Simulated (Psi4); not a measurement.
# [PO2]+ (SMILES O=[P+]=O): HF/aug-cc-pCVDZ

What is the electrostatic solvation energy at fixed shape (ddCOSMO, chlorobenzene) of [PO2]+ at HF/aug-cc-pCVDZ? 

Program for the calculation: Psi4 1.11.

2 further runs of the same task are left out: 1 that didn't finish, 1 set aside as unsound or not needed.

## 1. The structure to begin with

[PO2]+: 3 atoms, total charge +1, spin state singlet. SMILES: `O=[P+]=O`. The shape is that of a GFN2-xTB optimisation.

Bond lengths: O1–P2 1.407 Å, P2–O3 1.408 Å. Angles: O1–P2–O3 179.9°.

## 2. The energy at HF/aug-cc-pCVDZ

File job.py:

```python
import psi4

psi4.set_memory('1600 MB')
psi4.set_num_threads(1)
psi4.set_output_file('run.log', False)

mol = psi4.geometry("""
1 1
O      0.792290     1.025900     0.548180
P      0.000230    -0.000210     0.000340
O     -0.792520    -1.025690    -0.548520
symmetry c1
no_reorient
no_com
""")

psi4.set_options(dict(reference='rhf', scf_type='direct'))

e_tot = psi4.energy("hf/aug-cc-pCVDZ", molecule=mol)
print(f'total energy {e_tot:.8f} hartree = {e_tot * 27.211386:.5f} eV')
```

Command:

```console
$ python job.py
```

run.log:

```text
[...]
  Running in c1 symmetry.
[...]
  Nuclear repulsion =  102.269076955648416
[...]
  Multiplicity = 1
[...]
  Nalpha       = 15
  Nbeta        = 15
[...]
    Number of basis functions: 90
[...]
   @DF-RHF iter   1:  -489.88797041104914    4.82112e-02   6.87524e-03 DIIS/ADIIS
[...]
   @RHF iter  11:  -490.06173648913438   -9.57997e-08   6.89991e-07 DIIS
[...]
    Orbital Energies [Eh]
    ---------------------
    Doubly Occupied:
       1A    -80.480435     2A    -20.969276     3A    -20.969251
       4A     -8.014724     5A     -5.912112     6A     -5.908726
       7A     -5.908726     8A     -1.771332     9A     -1.720543
      10A     -1.064307    11A     -0.953648    12A     -0.945485
      13A     -0.945485    14A     -0.866431    15A     -0.866431
[...]
  @RHF Final Energy:  -490.06173648913438
   => Energetics <=
    Nuclear Repulsion Energy =            102.2690769556484156
    One-Electron Energy =                -870.0677791951774225
    Two-Electron Energy =                 277.7369657503946314
    Total Energy =                       -490.0617364891343755
[...]
 Multipole Moments:
 ------------------------------------------------------------------------------------
     Multipole            Electronic (a.u.)      Nuclear  (a.u.)        Total (a.u.)
 ------------------------------------------------------------------------------------
 L = 1.  Multiply by 2.5417464519 to convert [e a0] to [Debye]
 Dipole X            :         -0.0021784            0.0030425            0.0008641
 Dipole Y            :          0.0019494           -0.0027779           -0.0008285
 Dipole Z            :         -0.0032061            0.0044975            0.0012914
 Magnitude           :                                                    0.0017609
[...]
```

On the terminal:

```text
total energy -490.06173649 hartree = -13335.25908 eV
```

It took 4.5 s on 1 thread of INTEL XEON PLATINUM 8581C at 2.10GHz (Emerald Rapids), shared host; peak memory 0.27 GiB.

## 3. A single-point energy at HF/aug-cc-pCVDZ (ddCOSMO chlorobenzene)

File o2p_ase.py:

```python
import numpy as np
from ase.calculators.psi4 import Psi4
from ase import Atoms

a = Atoms(['O', 'P', 'O'], positions=[
    [0.792290, 1.025900, 0.548180],
    [0.000230, -0.000210, 0.000340],
    [-0.792520, -1.025690, -0.548520],
])
calc = Psi4(atoms=a, method='scf', basis='aug-cc-pCVDZ', memory='1600MB', num_threads=1, charge=1, multiplicity=1, label='calc')
calc.psi4.set_options({'scf_type': 'direct', 'ddx': True, 'ddx_model': 'cosmo', 'ddx_solvent': 'chlorobenzene', 'ddx_radii_set': 'uff'})
a.calc = calc

print(f'energy: {a.get_potential_energy():.6f} eV')
```

Command:

```console
$ python o2p_ase.py
```

calc.dat:

```text
[...]
  Running in c1 symmetry.
[...]
  Nuclear repulsion =  102.269076955648416
[...]
  Multiplicity = 1
[...]
  Nalpha       = 15
  Nbeta        = 15
[...]
    Number of basis functions: 90
[...]
   @DF-RHF iter   1:  -490.00969654521430   -7.35425e-02   6.50612e-03 ADIIS/DIIS
[...]
   @RHF iter  10:  -490.16189492941714   -9.65406e-08   6.84902e-07 DIIS
[...]
    Orbital Energies [Eh]
    ---------------------
    Doubly Occupied:
       1A    -80.310852     2A    -20.791477     3A    -20.791447
       4A     -7.843428     5A     -5.740988     6A     -5.737621
       7A     -5.737621     8A     -1.595659     9A     -1.545500
      10A     -0.892668    11A     -0.784812    12A     -0.769516
      13A     -0.769510    14A     -0.693459    15A     -0.693456
[...]
  @RHF Final Energy:  -490.16189492941714
   => Energetics <=
    Nuclear Repulsion Energy =            102.2690769556484156
    One-Electron Energy =                -869.9207426841478537
    Two-Electron Energy =                 277.5911896336697851
    DD Solvation Energy =                 -0.1014188345874965
    Total Energy =                       -490.1618949294171443
[...]
 Multipole Moments:
 ------------------------------------------------------------------------------------
     Multipole            Electronic (a.u.)      Nuclear  (a.u.)        Total (a.u.)
 ------------------------------------------------------------------------------------
 L = 1.  Multiply by 2.5417464519 to convert [e a0] to [Debye]
 Dipole X            :          0.0010996           -0.0001629            0.0009367
 Dipole Y            :         -0.0009299            0.0001487           -0.0007812
 Dipole Z            :          0.0015982           -0.0002408            0.0013574
 Magnitude           :                                                    0.0018249
[...]
```

Standard output:

```text
energy: -13337.984537 eV
```

It took 8.4 s on 1 thread of INTEL XEON PLATINUM 8581C at 2.10GHz (Emerald Rapids), shared host; peak memory 0.29 GiB.

## 4. What came out

At HF/aug-cc-pCVDZ:

| quantity | value |
| --- | --- |
| gas phase: total energy | -490.06174 Eh |
| gas phase: HOMO energy | -23.58 eV |
| gas phase: LUMO energy | -8.19 eV |
| gas phase: HOMO–LUMO gap | 15.39 eV |
| ddCOSMO, chlorobenzene: total energy | -490.16189 Eh |
| ddCOSMO, chlorobenzene: HOMO energy | -18.87 eV |
| ddCOSMO, chlorobenzene: LUMO energy | -3.27 eV |
| ddCOSMO, chlorobenzene: HOMO–LUMO gap | 15.60 eV |
| ddCOSMO, chlorobenzene: solvent term in the energy | -266.3 kJ/mol |
| energy change from gas to solvent at fixed shape | -2.725 eV |

In words: The solvent model (ddCOSMO, chlorobenzene) lowers the energy by 2.73 eV (−263 kJ/mol) at the same shape. It holds the electrostatic part alone, without cavity or dispersion terms.
